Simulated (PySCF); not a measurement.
Computed with core-valence-separated Tamm–Dancoff BHandHLYP/aug-pcX-1 (pcseg-1 on H) in PySCF, non-relativistic, gas phase, PBE0-D3(BJ)/def2-SVP geometry. BHandHLYP without relativity tends to put these K edges a few eV too low, so spacings mean more than positions.

Main lines of an unknown, eV (oscillator strength): C K: 283.8 (0.113), 284.3 (0.121), 285.5 (0.028), 286.2 (0.036), 286.5 (0.012); N K: 400.0 (0.040), 402.6 (0.013). Listed: the first five lines at most of each edge with a tenth or more of its strongest line's intensity; roots within 0.03 eV on the same or equivalent atoms are summed. Only the lowest roots were sought, and the top ones are left out.

Question: Which candidate gives them?
A. `Cc1ccc[nH]1`
B. `Cn1cccc1`
C. `C=CC(=C)N=C`
D. `C#C/C=C/CN`

Answer: B. 

- `Cn1cccc1`: C K: 283.8 (0.113), 284.3 (0.121), 285.5 (0.028), 286.2 (0.036), 286.5 (0.012); N K: 400.0 (0.040), 402.6 (0.013). First C line listed at 283.8 eV, hole on the aromatic CH carbon; first N line listed at 400.0 eV, hole on the pyrrole-type nitrogen (1s→π*).
- `Cc1ccc[nH]1`: C K: 283.8 (0.050), 284.0 (0.062), 284.3 (0.061), 284.4 (0.067), 285.4 (0.012); N K: 400.1 (0.039), 400.6 (0.020), 403.0 (0.004). First C line listed at 283.8 eV, hole on the aromatic CH carbon (1s→π*); first N line listed at 400.1 eV, hole on the pyrrole-type nitrogen (1s→π*).
- `C=CC(=C)N=C`: C K: 282.2 (0.058), 282.3 (0.054), 282.7 (0.066), 282.7 (0.052), 283.6 (0.059); N K: 396.1 (0.059). First C line listed at 282.2 eV, hole on the terminal =CH2 carbon (1s→π*); first N line listed at 396.1 eV, hole on the imine nitrogen.
- `C#C/C=C/CN`: C K: 282.3 (0.063), 283.0 (0.043), 283.1 (0.060), 283.4 (0.038), 283.7 (0.095); N K: 399.2 (0.010), 399.9 (0.018), 400.3 (0.033), 401.5 (0.007), 401.9 (0.007). First C line listed at 282.3 eV, hole on the alkene CH carbon (1s→π*); first N line listed at 399.2 eV, hole on the primary amine nitrogen.

One conformer each; other structures than these candidates weren't tested.

Time and hardware: 4 timed runs behind this (inputs of 13 atoms) took 11 to 43 s of wall time each, on one thread of AMD EPYC 9R14 or Arm Neoverse V1 (where recorded). Some hosts were shared with other jobs.
